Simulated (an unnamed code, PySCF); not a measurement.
Dimer: HCl (SMILES Cl) (first 2 atoms) with HCl (SMILES Cl); geometry from B3LYP-D3(BJ)/def2-TZVP, rigid monomers moved along the line of their centres of mass till Cl1···H4 is 2.24 Å.
(charge 0, multiplicity 1):
```xyz
4

Cl     0.1615     0.4701     0.0703
H     -0.6097    -0.4458    -0.3928
Cl    -0.6369    -0.8900     3.1936
H     -0.2174    -0.2446     2.1607
```

Interaction energies are E(AB) − E(A) − E(B) at the monomers' geometry in the complex; basis-set methods are counterpoise corrected. Rows marked so take none.

Frozen-core correlation. CBS: X⁻³ extrapolation of the correlation energy, Hartree–Fock from the larger set. Rows in 3-21G, 6-31G*, LANL2DZ carry no dispersion term and start afresh at each structure (6-31G* with six Cartesian d functions). LANL2DZ brings its own core potentials from Na on.

The values were computed with the unnamed code; PySCF for 3-21G rows, 6-31G* rows, LANL2DZ rows, the dispersion terms. Values without a source in brackets are computed.

```tsv
level	interaction energy (kJ/mol)
HF/3-21G (no counterpoise)	-0.2
HF/aug-cc-pV(T+d)Z	6.5
PBE-D4/def2-TZVPPD	-9.4
BP86/6-31G* (no counterpoise)	-4.0
r2SCAN-D4/def2-TZVPPD	-7.3
B3LYP/LANL2DZ (no counterpoise)	…
M06-2X/6-31G* (no counterpoise)	…
MP2/CBS(aug-cc-pV(T+d)Z, aug-cc-pV(Q+d)Z)	-7.6
CCSD(T)/aug-cc-pV(T+d)Z	-3.9
```

Fill in the missing entries.


- B3LYP/LANL2DZ (no counterpoise), interaction energy (kJ/mol): -4.6
- M06-2X/6-31G* (no counterpoise), interaction energy (kJ/mol): -5.4
